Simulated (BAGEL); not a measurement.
**HF/3-21G (density fitting with cc-pvqz-jkfit) run of Si2NH7 (SMILES [SiH3]N[SiH3])**

Aim: the vertical ionisation energy of Si2NH7 at HF/3-21G (density fitting with cc-pvqz-jkfit), from 2 runs. 

The calculation is run with BAGEL 1.2.2.

2 further runs of the same task are left out: 1 that didn't finish, 1 set aside as unsound or not needed.

## (1) The molecule

Si2NH7 has 10 atoms, charge 0, and is taken as a singlet. As SMILES, `[SiH3]N[SiH3]`. Geometry: relaxed at PBE0-D4/def2-TZVP.

Bond lengths: Si1–N2 1.726 Å, N2–Si3 1.726 Å, Si1–H4 1.484 Å, Si1–H5 1.490 Å, Si1–H6 1.488 Å, N2–H7 1.011 Å, Si3–H8 1.484 Å, Si3–H9 1.488 Å, Si3–H10 1.490 Å. Some angles: Si1–N2–Si3 128.9°, Si1–N2–H7 115.5°, Si3–N2–H7 115.5°, N2–Si1–H4 107.4°, N2–Si1–H5 112.6°, N2–Si1–H6 110.9°, N2–Si3–H8 107.4°, N2–Si3–H9 110.9°, N2–Si3–H10 112.6°, H4–Si1–H5 109.0°.

## (2) A single-point energy at HF/3-21G (density fitting with cc-pvqz-jkfit)

Input file job.json:

```json
{ "bagel": [

{
  "title": "molecule",
  "basis": "3-21g",
  "df_basis": "cc-pvqz-jkfit",
  "angstrom": true,
  "geometry": [
    { "atom": "Si", "xyz": [      -1.042800,       0.758390,      -0.879990 ] },
    { "atom": "N", "xyz": [       0.119990,       0.500410,       0.368670 ] },
    { "atom": "Si", "xyz": [       0.995830,      -0.935260,       0.755390 ] },
    { "atom": "H", "xyz": [      -1.373610,      -0.567260,      -1.458240 ] },
    { "atom": "H", "xyz": [      -0.532280,       1.645360,      -1.962590 ] },
    { "atom": "H", "xyz": [      -2.274280,       1.393560,      -0.336440 ] },
    { "atom": "H", "xyz": [       0.361990,       1.317290,       0.912940 ] },
    { "atom": "H", "xyz": [       0.403090,      -2.042290,      -0.034740 ] },
    { "atom": "H", "xyz": [       0.897240,      -1.243020,       2.208320 ] },
    { "atom": "H", "xyz": [       2.444830,      -0.827180,       0.426680 ] }
  ]
},

{ "title": "hf" },

{ "title": "print", "file": "orbitals.molden", "orbitals": true }

]}
```

The run is started by

```
$ BAGEL_NUM_THREADS=1 BAGEL job.json > job.out
```

Output:

```text
* using 1 threads per process

  ===============================================================
  ===============================================================

  *** Geometry ***

  { "atom" : "Si", "xyz" : [     -1.970606,      1.433149,     -1.662940 ] },
  { "atom" : "N", "xyz" : [      0.226748,      0.945638,      0.696685 ] },
  { "atom" : "Si", "xyz" : [      1.881846,     -1.767385,      1.427480 ] },
  { "atom" : "H", "xyz" : [     -2.595747,     -1.071966,     -2.755674 ] },
  { "atom" : "H", "xyz" : [     -1.005863,      3.109280,     -3.708758 ] },
  { "atom" : "H", "xyz" : [     -4.297766,      2.633447,     -0.635779 ] },
  { "atom" : "H", "xyz" : [      0.684062,      2.489317,      1.725207 ] },
  { "atom" : "H", "xyz" : [      0.761730,     -3.859369,     -0.065649 ] },
  { "atom" : "H", "xyz" : [      1.695538,     -2.348967,      4.173120 ] },
  { "atom" : "H", "xyz" : [      4.620059,     -1.563144,      0.806308 ] },

  Number of auxiliary basis functions:      759

  Since a DF basis is specified, we compute 2- and 3-index integrals:
    o Being stored without compression. Storage requirement is 0.015 GB

  Number of basis functions:       49
  Number of electrons      :       42

    * METHOD: MOLECULE                             0.67

  *** RHF ***

  === Nuclear Repulsion ===
   156.9035903748

      * DIIS with orbital gradients will be used.

  === RHF iteration (3-21g) ===
      0       -632.93308959          0.02204340           0.08
      1       -632.99944822          0.01253808           0.07
      2       -633.02592348          0.00134006           0.07
      3       -633.02646733          0.00007036           0.07
      4       -633.02647089          0.00001832           0.07
      5       -633.02647108          0.00000349           0.07
      6       -633.02647109          0.00000090           0.07
      7       -633.02647109          0.00000014           0.07
      8       -633.02647109          0.00000004           0.05
      9       -633.02647109          0.00000001           0.05
     10       -633.02647109          0.00000000           0.05
    * SCF iteration converged.

    * Permanent dipole moment:
           (   -0.091897,    -0.277816,    -0.173168) a.u.

    * METHOD: HF                                   0.87

    * METHOD: PRINT                                0.00

  ===============================================================
```

Wall time 1.9 s (1 thread of Intel Xeon 6975P-C (Granite Rapids), shared host); peak memory 0.1 GiB.

## (3) The doublet cation, same level

Input file job.json:

```json
{ "bagel": [

{
  "title": "molecule",
  "basis": "3-21g",
  "df_basis": "cc-pvqz-jkfit",
  "angstrom": "true",
  "geometry": [
    { "atom": "Si", "xyz": [   -1.042800,    0.758390,   -0.879990 ] },
    { "atom": "N", "xyz": [    0.119990,    0.500410,    0.368670 ] },
    { "atom": "Si", "xyz": [    0.995830,   -0.935260,    0.755390 ] },
    { "atom": "H", "xyz": [   -1.373610,   -0.567260,   -1.458240 ] },
    { "atom": "H", "xyz": [   -0.532280,    1.645360,   -1.962590 ] },
    { "atom": "H", "xyz": [   -2.274280,    1.393560,   -0.336440 ] },
    { "atom": "H", "xyz": [    0.361990,    1.317290,    0.912940 ] },
    { "atom": "H", "xyz": [    0.403090,   -2.042290,   -0.034740 ] },
    { "atom": "H", "xyz": [    0.897240,   -1.243020,    2.208320 ] },
    { "atom": "H", "xyz": [    2.444830,   -0.827180,    0.426680 ] }
  ]
},
{ "title": "uhf", "charge": 1, "nopen": 1 },
{ "title": "print", "file": "orbitals.molden", "orbitals": "true" }

]}
```

The run is started by

```
$ BAGEL_NUM_THREADS=1 BAGEL job.json > job.out
```

Output:

```text
* using 1 threads per process

  ===============================================================
  ===============================================================

  *** Geometry ***

  { "atom" : "Si", "xyz" : [     -1.970606,      1.433149,     -1.662940 ] },
  { "atom" : "N", "xyz" : [      0.226748,      0.945638,      0.696685 ] },
  { "atom" : "Si", "xyz" : [      1.881846,     -1.767385,      1.427480 ] },
  { "atom" : "H", "xyz" : [     -2.595747,     -1.071966,     -2.755674 ] },
  { "atom" : "H", "xyz" : [     -1.005863,      3.109280,     -3.708758 ] },
  { "atom" : "H", "xyz" : [     -4.297766,      2.633447,     -0.635779 ] },
  { "atom" : "H", "xyz" : [      0.684062,      2.489317,      1.725207 ] },
  { "atom" : "H", "xyz" : [      0.761730,     -3.859369,     -0.065649 ] },
  { "atom" : "H", "xyz" : [      1.695538,     -2.348967,      4.173120 ] },
  { "atom" : "H", "xyz" : [      4.620059,     -1.563144,      0.806308 ] },

  Number of auxiliary basis functions:      759

  Since a DF basis is specified, we compute 2- and 3-index integrals:
    o Being stored without compression. Storage requirement is 0.015 GB

  Number of basis functions:       49
  Number of electrons      :       42

    * METHOD: MOLECULE                             0.39

  *** Open-shell HF ***

  === Nuclear Repulsion ===
   156.9035903748

      * DIIS with orbital gradients will be used.

  === UHF iteration (3-21g) ===
      0       -632.60067320          0.03050292           0.10
      1       -632.68215876          0.01859082           0.10
      2       -632.70376860          0.01015724           0.13
      3       -632.71224865          0.00373339           0.12
      4       -632.71760929          0.00099285           0.11
      5       -632.71806827          0.00019952           0.09
      6       -632.71815917          0.00004856           0.09
      7       -632.71819165          0.00002923           0.09
      8       -632.71821047          0.00001119           0.09
      9       -632.71821353          0.00000221           0.09
     10       -632.71821361          0.00000094           0.11
     11       -632.71821363          0.00000049           0.13
     12       -632.71821364          0.00000017           0.09
     13       -632.71821364          0.00000004           0.10
     14       -632.71821364          0.00000001           0.10
     15       -632.71821364          0.00000001           0.09
    * SCF iteration converged.

    * S^2 (UHF) is 0.7656

    * Permanent dipole moment:
           (   -0.265926,    -0.786295,    -0.482888) a.u.

    * METHOD: UHF                                  1.75

    * METHOD: PRINT                                0.00

  ===============================================================
```

It took 2.5 s on 1 thread of Intel Xeon 6975P-C (Granite Rapids), shared host; peak memory 0.1 GiB.

## (4) Summary of results

Level: HF/3-21G (density fitting with cc-pvqz-jkfit).

```
                                          quantity          value
                      singlet Si2NH7: total energy  -633.02647 Eh
                     singlet Si2NH7: dipole moment         0.86 D
                       singlet Si2NH7: HOMO energy      -10.36 eV
                       singlet Si2NH7: LUMO energy        4.15 eV
                     singlet Si2NH7: HOMO–LUMO gap       14.51 eV
                      doublet cation: total energy  -632.71821 Eh
                              doublet cation: ⟨S²⟩          0.766
vertical ionisation energy (to the doublet cation)       8.388 eV
```

Removing an electron at fixed nuclei costs 8.39 eV (193 kcal/mol). The negative HOMO energy of the first species, 10.36 eV, lies 1.97 eV above that difference.
